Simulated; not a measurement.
Input file for the program: R-RI-MP2/cc-pVQZ on C4H6 (SMILES C=CC=C), a point of a torsion scan. Files ending in .json are basis or fitting sets from the Basis Set Exchange.

Input:
```yaml
crystal:
  periodic: [false, false, false]
  atoms:
    - {symbol: C, position_ang: [1.28111734, 1.12452724, 0.66036453]}
    - {symbol: C, position_ang: [0.49556536, 0.06432847, 0.52741823]}
    - {symbol: C, position_ang: [-0.50934951, -0.06182738, -0.51722117]}
    - {symbol: C, position_ang: [-0.75378798, -1.19475193, -1.16184648]}
    - {symbol: H, position_ang: [1.15761261, 1.99915287, 0.04232312]}
    - {symbol: H, position_ang: [2.06118887, 1.16863530, 1.40083718]}
    - {symbol: H, position_ang: [0.66236800, -0.81490180, 1.13728582]}
    - {symbol: H, position_ang: [-0.98132935, 0.85842460, -0.83837218]}
    - {symbol: H, position_ang: [-1.45655975, -1.24920382, -1.97544210]}
    - {symbol: H, position_ang: [-0.27116896, -2.11764950, -0.88337988]}
basis:
  gaussian:
    orbitals: cc-pVQZ
    fitting: {mean_field: def2-universal-JKFIT, correlation: cc-pVQZ-RIFIT.json}
magnetization: {spin_polarized: false}
correlation: {method: mp2, electrons: outside_noble_gas}
scf: {lower_state_search: off}
```

The head of its log:

```
WARN dft: RAYON_NUM_THREADS=2 ignored (pool sized by the plan → 2); use --threads N
Functional definition: HF
these checks for a lower state are left out or cut short: stability, starts, cluster_reference, orbital_swaps, neighbouring_geometries, increment
integrals: 0.53 GiB planned
408 factors; integrals over basis functions are off by at most 3.6e0 eV
mean field: 0.86 GiB planned
mean field evaluation 1: about -4214.3254 eV, gradient 3.3e1 eV
mean field evaluation 2: about -4216.9551 eV, gradient 1.1e1 eV
mean field evaluation 4: about -4217.3155 eV, gradient 8.9e-1 eV
mean field -4217.31779026 eV, -154.9835701913 hartree, gradient 1.8e-6 eV, S^2 0.000000; 0 other end points of the search recorded, 0 dependent functions left out
4 core orbitals not correlated
858 factors; their error is unknown
reference -4217.31779026 eV, -154.9835701913 hartree; 11, 11 occupied and 385, 385 virtual orbitals, 858 factors
```

Task: What total energy does the run end on?

Result: -155.6730 hartree.
